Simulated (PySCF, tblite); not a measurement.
Isomers of C4H10N (doublet state), one GFN2-xTB conformer each. Single-point energies are computed at B3LYP/pcH-1 (PySCF, gas phase, no added dispersion term), electronic only. GFN2-xTB treats the open shell by occupation alone, and not every SCF solution was tested for stability.

Problem. Rank them by B3LYP/pcH-1 energy, lowest first (kJ/mol).
A. `[CH2:1][C:2]([CH3:3])([CH3:4])[NH2:5]` (doublet state) with H–C1–C2–C3 -38° and 159°, C1–C2–N5–H -61° and 59°
B. `[CH3:1][N:2][CH:3]([CH3:4])[CH3:5]` (doublet state) with C1–N2–C3–C4 93°

Solution. A (0.0), B (2.5).

As drawn, the lower has an N–H bond, which the higher lacks. Neighbours under 21 kJ/mol apart ([CH2]C(C)(C)N and C[N]C(C)C) can change places with a better method, another conformer or zero-point energy. GFN2-xTB itself gives, in the same order: 46.0, 0.0. GFN2-xTB puts C[N]C(C)C lowest instead.

Problem. What happens when harmonic zero-point energies from GFN2-xTB frequencies are added?

Solution. 
```csv
SMILES,ZPE (kJ/mol),electronic (kJ/mol),with ZPE (kJ/mol)
[CH2]C(C)(C)N,344.4,0.0,0.0
C[N]C(C)C,345.1,2.5,3.2
```

The zero-point energies span 0.7 kJ/mol. The order is unchanged.

Wall time of the runs with 15 atoms in the input: PySCF (2 runs), 30 to 34 s each. They ran on one thread of Arm Neoverse V1 or Intel Xeon Platinum 8488C. Each time covers all that its run computed. The hosts were shared, so the times are rough.
